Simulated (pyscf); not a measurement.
## Routes from H₃Ge–O–GeH₃ (SMILES [GeH3][O][GeH3]) + H• (SMILES [H])

Candidate steps break at most two bonds and form at most two. Each was searched with GFN2-xTB (tblite) first. PySCF, gas phase, ωB97X-D3(BJ)/def2-SVP geometries. Energies: ωB97M-D3(BJ)/def2-TZVP, eV, from the separated reactants, doublet surface; ΔG‡ with ideal gas, 1 atm, RRHO with modes under 100 cm⁻¹ raised to 100, one conformer, R ln 2 for chiral ones without a mode under 150 cm⁻¹.

| products | type | ΔE‡ | ΔE | ΔG‡ 298 K | ΔG‡ 900 K | ν‡ (cm⁻¹) |
|---|---|---|---|---|---|---|
| •H₂Ge–O–GeH₃ + H₂ | hydrogen abstraction | 0.13 | -0.91 | 0.33 | 0.85 | 705i |
| HO–GeH₃ + GeH₃• | substitution at O | 0.47 | -0.77 | 0.72 | 1.30 | 1781i |

Candidates for which no direct saddle was found, with how the search ended (this doesn't prove that none exists):
- GeH₄ + O=GeH₂ + H: saddle search did not converge

Plain bond fissions and candidates not yet searched are not listed, and one of them may be faster. Each barrier is that of the saddle found; lower ones may exist. Elements up to Kr have no core potential and no relativistic terms here.
